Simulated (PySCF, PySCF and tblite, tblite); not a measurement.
# C4H6F2: a scan of ring puckering, part 4 of 4

PySCF and tblite. Atoms count from 0. Earlier steps stand in the parts before.

### Step 20. Couplings, coordinate held at 7.8: B3LYP/pcJ-1+6-31G*

What the job is given:

```
{"job": {"kind": "j", "xc": "B3LYP", "basis": {"default": "6-31G*", "H": "pcJ-1", "F": "pcJ-1"}, "nuclei": ["H", "F"], "every": 2, "pop": false}, "charge": 0, "multiplicity": 1}
F      1.941930    -0.074432    -0.825520
C      1.016286    -0.026865     0.167942
F      1.736174    -0.027281     1.321010
C     -0.014198     1.093115     0.023835
C     -1.083757     0.029353    -0.290997
C     -0.081230    -1.086227     0.062807
H      0.208444     1.805659    -0.766225
H     -0.168425     1.620636     0.961557
H     -1.382093     0.020755    -1.335890
H     -1.970527     0.067902     0.335716
H     -0.268374    -1.569709     1.018091
H      0.097703    -1.837613    -0.702036
```

The program printed:

```text
coarse grid: 10240 points
cycle   1  E = -355.6285761239  dE =  7.592e-01  |g| = 7.455e-01  |ddm| = 2.910e+00
cycle   2  E = -355.5448989815  dE =  8.368e-02  |g| = 1.077e+00  |ddm| = 1.018e+00
cycle   3  E = -355.7238312444  dE = -1.789e-01  |g| = 7.807e-02  |ddm| = 5.819e-01
cycle   4  E = -355.7248843850  dE = -1.053e-03  |g| = 3.935e-02  |ddm| = 8.924e-02
cycle   5  E = -355.7252304907  dE = -3.461e-04  |g| = 4.079e-03  |ddm| = 3.339e-02
cycle   6  E = -355.7252336720  dE = -3.181e-06  |g| = 1.734e-03  |ddm| = 4.933e-03
final grid: 100272 points
cycle   7  E = -355.7137338369  dE = -9.494e-05  |g| = 8.687e-03  |ddm| = 2.205e-02
cycle   8  E = -355.7137184597  dE =  1.538e-05  |g| = 1.285e-02  |ddm| = 1.398e-02
cycle   9  E = -355.7137478296  dE = -2.937e-05  |g| = 7.432e-04  |ddm| = 8.336e-03
cycle  10  E = -355.7137479076  dE = -7.791e-08  |g| = 3.465e-04  |ddm| = 6.883e-04
cycle  11  E = -355.7137479329  dE = -2.536e-08  |g| = 2.993e-05  |ddm| = 2.623e-04
cycle  12  E = -355.7137479331  dE = -1.794e-10  |g| = 6.170e-06  |ddm| = 3.216e-05
converged SCF energy = -355.7137479331

Indirect spin-spin couplings (Hz)
  i      j    bonds     total        FC       PSO       DSO        SD
  0 F    2 F    2    171.596    47.650    54.924    -0.429    69.450
  0 F    6 H    3     15.531    15.387     0.355     0.370    -0.581
  0 F    7 H    3     13.405    14.071     1.060    -1.758     0.032
  0 F    9 H    4      5.058     5.464     1.432    -1.796    -0.042
  0 F   10 H    3     13.441    14.107     1.058    -1.757     0.032
  0 F   11 H    3     15.675    15.540     0.348     0.378    -0.591
  2 F    6 H    3      4.796     4.864     1.206    -1.436     0.161
  2 F    7 H    3     13.981    13.345     0.835     0.412    -0.611
  2 F    8 H    4      4.775     5.900     0.599    -1.800     0.075
  2 F    9 H    4      2.377     3.118     0.546    -1.055    -0.233
  2 F   10 H    3     13.841    13.197     0.841     0.406    -0.603
  2 F   11 H    3      4.791     4.855     1.212    -1.438     0.162
  6 H    7 H    2    -15.648   -15.217     1.772    -2.204         -
  6 H    8 H    3     11.667    11.565    -0.060     0.162         -
  6 H    9 H    3      3.829     4.505     1.366    -2.042         -
  6 H   10 H    4     -2.312    -1.521     1.558    -2.348         -
  6 H   11 H    4      3.756     4.266     1.013    -1.523         -
  7 H    8 H    3      8.243     9.037     1.608    -2.402         -
  7 H    9 H    3     12.202    12.104    -0.030     0.129         -
  7 H   10 H    4      1.500     1.737     0.338    -0.576         -
  7 H   11 H    4     -2.309    -1.519     1.558    -2.349         -
  8 H    9 H    2    -12.839   -12.363     1.990    -2.466         -
  8 H   10 H    3      8.220     9.014     1.608    -2.402         -
  8 H   11 H    3     11.668    11.567    -0.058     0.160         -
  9 H   10 H    3     12.191    12.091    -0.032     0.132         -
  9 H   11 H    3      3.838     4.514     1.368    -2.044         -
 10 H   11 H    2    -15.582   -15.147     1.775    -2.211         -
```

Run time: 30 s. Hardware: 1 thread of Arm Neoverse N1, shared host; peak memory 0.78 GiB.

This run: HOMO -8.51 eV, LUMO 1.24 eV; dipole 2.52 D.

### Step 21. Couplings, coordinate held at 34.5: B3LYP/pcJ-1+6-31G*

What the job is given:

```
{"job": {"kind": "j", "xc": "B3LYP", "basis": {"default": "6-31G*", "H": "pcJ-1", "F": "pcJ-1"}, "nuclei": ["H", "F"], "every": 2, "pop": false}, "charge": 0, "multiplicity": 1}
F      1.541293    -0.066083    -1.224642
C      1.012047    -0.018039     0.014206
F      2.075919    -0.036090     0.862556
C     -0.055131     1.051364     0.205974
C     -0.975642     0.021388    -0.473907
C     -0.141920    -1.046543     0.247170
H      0.107360     2.009985    -0.285534
H     -0.278562     1.193468     1.256115
H     -0.830547    -0.005385    -1.548220
H     -2.037001     0.069831    -0.236906
H     -0.368543    -1.135609     1.301371
H     -0.033051    -2.024803    -0.215967
```

The program printed:

```text
coarse grid: 10240 points
cycle   1  E = -355.6179048908  dE =  8.072e-01  |g| = 7.393e-01  |ddm| = 2.879e+00
cycle   2  E = -355.5353809099  dE =  8.252e-02  |g| = 1.066e+00  |ddm| = 9.903e-01
cycle   3  E = -355.7118899427  dE = -1.765e-01  |g| = 7.567e-02  |ddm| = 5.704e-01
cycle   4  E = -355.7128516228  dE = -9.617e-04  |g| = 3.964e-02  |ddm| = 8.871e-02
cycle   5  E = -355.7132019371  dE = -3.503e-04  |g| = 4.945e-03  |ddm| = 3.540e-02
cycle   6  E = -355.7132066610  dE = -4.724e-06  |g| = 2.166e-03  |ddm| = 6.115e-03
final grid: 100272 points
cycle   7  E = -355.7009775470  dE = -9.750e-05  |g| = 8.672e-03  |ddm| = 2.359e-02
cycle   8  E = -355.7009612683  dE =  1.628e-05  |g| = 1.300e-02  |ddm| = 1.448e-02
cycle   9  E = -355.7009916215  dE = -3.035e-05  |g| = 7.303e-04  |ddm| = 8.730e-03
cycle  10  E = -355.7009916937  dE = -7.218e-08  |g| = 3.498e-04  |ddm| = 6.872e-04
cycle  11  E = -355.7009917191  dE = -2.536e-08  |g| = 3.592e-05  |ddm| = 2.650e-04
cycle  12  E = -355.7009917193  dE = -2.135e-10  |g| = 1.461e-05  |ddm| = 3.449e-05
converged SCF energy = -355.7009917193

Indirect spin-spin couplings (Hz)
  i      j    bonds     total        FC       PSO       DSO        SD
  0 F    2 F    2    137.916    37.970    34.530    -0.432    65.849
  0 F    6 H    3      7.166     7.155     0.296    -0.029    -0.256
  0 F    7 H    3     15.875    16.992     1.033    -2.136    -0.014
  0 F    8 H    4      5.308     4.165     0.167     1.314    -0.338
  0 F    9 H    4     -1.440    -1.855     2.248    -1.700    -0.133
  0 F   10 H    3     13.366    14.441     1.069    -2.082    -0.062
  0 F   11 H    3      4.987     4.916     0.308    -0.000    -0.237
  2 F    6 H    3     -1.741    -2.192     1.134    -0.986     0.302
  2 F    7 H    3      3.122     1.768     1.693     0.030    -0.370
  2 F    8 H    4     -4.577    -2.229    -0.583    -1.767     0.002
  2 F    9 H    4     18.625    20.171     0.224    -1.706    -0.064
  2 F   10 H    3      2.048     0.662     1.741     0.025    -0.381
  2 F   11 H    3     -1.744    -2.261     1.157    -0.966     0.326
  6 H    7 H    2    -11.032   -10.579     1.818    -2.271         -
  6 H    8 H    3      6.158     6.218     0.130    -0.190         -
  6 H    9 H    3     -0.131     0.370     0.988    -1.489         -
  6 H   11 H    4      9.881    10.575     1.605    -2.299         -
  7 H    8 H    3     12.462    13.391     1.863    -2.792         -
  7 H    9 H    3      7.640     7.717     0.267    -0.344         -
  7 H   10 H    4      1.739     1.254    -1.152     1.637         -
  7 H   11 H    4      0.311     1.018     1.411    -2.119         -
  8 H    9 H    2    -10.304    -9.827     1.889    -2.367         -
  8 H   10 H    3     12.493    13.429     1.864    -2.799         -
  8 H   11 H    3      6.317     6.368     0.120    -0.171         -
  9 H   10 H    3      7.546     7.630     0.289    -0.374         -
  9 H   11 H    3     -0.156     0.365     1.022    -1.543         -
 10 H   11 H    2    -10.128    -9.636     1.864    -2.356         -
```

It took 28 s on 1 thread of Arm Neoverse N1, shared host; peak memory 0.85 GiB.

Key values: HOMO -8.42 eV, LUMO 1.25 eV; dipole 2.46 D.

### Step 22. The scan in numbers

What the job is given:

```
{"job": {"smiles": "FC1(F)CCC1", "charge": 0, "mult": 1, "motion": "ring puckering", "what": "4-membered ring", "atoms": [1, 3, 4, 5], "ring": [1, 3, 4, 5], "study": "scan", "drives": [{"terms": [["t", [1, 3, 4, 5], 1]], "values": [-40, -32, -24, -16, -8, 0, 8, 16, 24, 32, 40]}], "seed": 627, "jobs": [{"kind": "nmr", "xc": "PBE0", "basis": "pcSseg-1", "solvent": "chloroform", "every": 1}, {"kind": "j", "xc": "B3LYP", "basis": {"default": "6-31G*", "H": "pcJ-1", "F": "pcJ-1"}, "nuclei": ["H", "F"], "every": 2}], "xc": "PBE0", "basis": "pcSseg-1", "kind": "scan"}, "charge": 0, "multiplicity": 1}
F      2.036001    -0.072912    -0.679384
C      1.007748    -0.027094     0.208259
F      1.599470    -0.024928     1.431952
C     -0.005975     1.093023    -0.027147
C     -1.101798     0.029453    -0.235347
C     -0.072159    -1.090988     0.009097
H      0.227160     1.700404    -0.897764
H     -0.136680     1.733918     0.840869
H     -1.532506     0.026046    -1.232904
H     -1.901724     0.065969     0.499047
H     -0.240912    -1.693418     0.897838
H      0.122574    -1.740160    -0.840542
```

The program printed:

```text
coordinate    xTB      DFT (kcal/mol)
   -34.50    8.613    7.492
   -28.80    4.381    2.946
   -22.40    1.825    0.630
   -15.40    0.561    0.011
    -7.80    0.095    0.173
     0.00    0.000    0.328
     7.80    0.096    0.176
    15.40    0.562    0.000
    22.40    1.826    0.643
    28.80    4.380    2.945
    34.50    8.622    7.503
```

Shieldings (ppm) of atoms that vary much, hydrogens weighed ten times:

| coordinate (°) | DFT energy (kcal/mol) | F2 | F0 | C4 | C5 | H7 |
| --- | --- | --- | --- | --- | --- | --- |
| -34.5 | 7.49 | 334.7 | 270.2 | 171.1 | 143.6 | 29.34 |
| -28.8 | 2.95 | 326.8 | 268.4 | 172.4 | 145.9 | 29.27 |
| -22.4 | 0.63 | 315.1 | 267.0 | 174.5 | 147.5 | 29.17 |
| -15.4 | 0.01 | 301.3 | 267.2 | 176.7 | 148.6 | 29.04 |
| -7.8 | 0.17 | 288.4 | 270.4 | 178.5 | 149.1 | 28.94 |
| 0.0 | 0.33 | 277.5 | 277.7 | 179.2 | 149.3 | 28.87 |
| 7.8 | 0.18 | 270.5 | 288.3 | 178.5 | 149.1 | 28.86 |
| 15.4 | 0.00 | 267.2 | 301.5 | 176.7 | 148.6 | 28.92 |
| 22.4 | 0.64 | 266.9 | 315.1 | 174.5 | 147.5 | 29.02 |
| 28.8 | 2.94 | 268.5 | 326.7 | 172.4 | 145.8 | 29.13 |
| 34.5 | 7.50 | 270.2 | 334.8 | 171.1 | 143.6 | 29.24 |


| coordinate (°) | F0–F2 | F2–H6 | F0–H7 | F2–H11 | F0–H10 | F0–H11 |
| --- | --- | --- | --- | --- | --- | --- |
| -34.5 | 137.2 | 15.9 | -1.7 | 13.4 | -1.7 | 2.1 |
| -22.4 | 161.9 | 18.4 | -0.4 | 17.9 | -0.3 | 7.5 |
| -7.8 | 171.8 | 13.4 | 4.9 | 13.3 | 4.9 | 14.0 |
| 7.8 | 171.6 | 4.8 | 13.4 | 4.8 | 13.4 | 15.7 |
| 22.4 | 161.8 | -0.4 | 18.3 | -0.3 | 17.9 | 11.5 |
| 34.5 | 137.9 | -1.7 | 15.9 | -1.7 | 13.4 | 5.0 |

### Step 23. Outcome

This closing draws on all 4 parts.

```
                   quantity                        value
energy range along the scan  DFT 7.50, xTB 8.62 kcal/mol
             range of σ(F2)           266.9 to 334.7 ppm
```

**Reading.** The coupling F0–F2 swings from 137.2 to 171.8 Hz along the coordinate. The DFT energy changes by 7.50 kcal/mol over the points computed, against kT of 0.59 kcal/mol at 298 K.
